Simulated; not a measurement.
# Relative stability

The two ends of one reaction step of C₂H₂F₂N (charge -1), closed shell (PBE0-D4/def2-TZVPD).

A:

```
7
angstrom
F -0.6595 0.5278 -1.8492
C -0.2645 -0.3889 0.2645
F -0.1133 -1.0143 1.5333
C 0.7869 0.6087 0.1316
N 1.6780 1.3338 0.2207
H -0.1835 -1.1409 -0.5129
H -1.2442 0.0736 0.2121
```

B:

| atom | x (Å) | y (Å) | z (Å) |
| --- | --- | --- | --- |
| F1 | -1.2449 | -0.5481 | -1.5818 |
| C2 | -0.9282 | -0.4335 | -0.2561 |
| F3 | -1.2766 | -1.6150 | 0.3385 |
| C4 | 2.0129 | 0.8835 | 0.5240 |
| N5 | 2.8490 | 1.5907 | 0.9307 |
| H6 | 0.1442 | -0.2319 | -0.1264 |
| H7 | -1.5564 | 0.3543 | 0.1712 |

Basis: def2-TZVPPD; cores frozen in the correlated methods. B3LYP uses VWN-RPA correlation.

(1) Which structure is lower at CCSD(T), and by how much? (An estimate is asked for; the value comes from the calculation.)

(2) Do the other methods give the same order? (Judge from chemistry; the calculation decides.)

No T1 diagnostic of these runs exceeds 0.017.

Answers

(1) By the calculation: A, by 0.33 kcal/mol (electronic energy, against the other); a gap this small isn't resolved in one triple-zeta basis. By their contacts, A is a complex of C₂H₂FN ([N][C][CH2][F]) + F, total charge -1 and B is a complex of CH₂F₂ ([F][CH2][F]) + CN, total charge -1.

(2) Computed: Not all: BHLYP-D4, RPA on PBE, HF, CCSD give the other order.

| method | E(B) − E(A) (kcal/mol) |
| --- | --- |
| SPW92 | 10.17 |
| PBE-D4 | 8.08 |
| BLYP-D4 | 7.76 |
| r2SCAN-D4 | 5.10 |
| B97M-V | 3.82 |
| PBE0-D4 | 3.07 |
| B3LYP-D4 | 3.88 |
| r2SCAN0-D4 | 1.35 |
| BHLYP-D4 | -0.81 |
| CAM-B3LYP-D4 | 2.28 |
| wB97X-V | 0.65 |
| wB97M-V | 0.13 |
| B2PLYP | 2.95 |
| PBE-QIDH | 1.33 |
| RPA on PBE | -1.80 |
| HF | -11.43 |
| MP2 | 3.74 |
| CCSD | -1.26 |
| CCSD(T) | 0.33 |

Labels in which every atom is bracketed show which atoms are joined, not bond orders.

For scale, one of the runs: CCSD(T)/def2-TZVPPD, 225 basis functions, launched by `dft run in.yaml --threads 4 --pin off --events-out ev --progress --plain --max-ram 9574MiB`. Time: 66 s of wall clock on 4 CPU threads of a Oxide Virtual Turin-like; the host was shared. Peak host memory: 4 GiB.
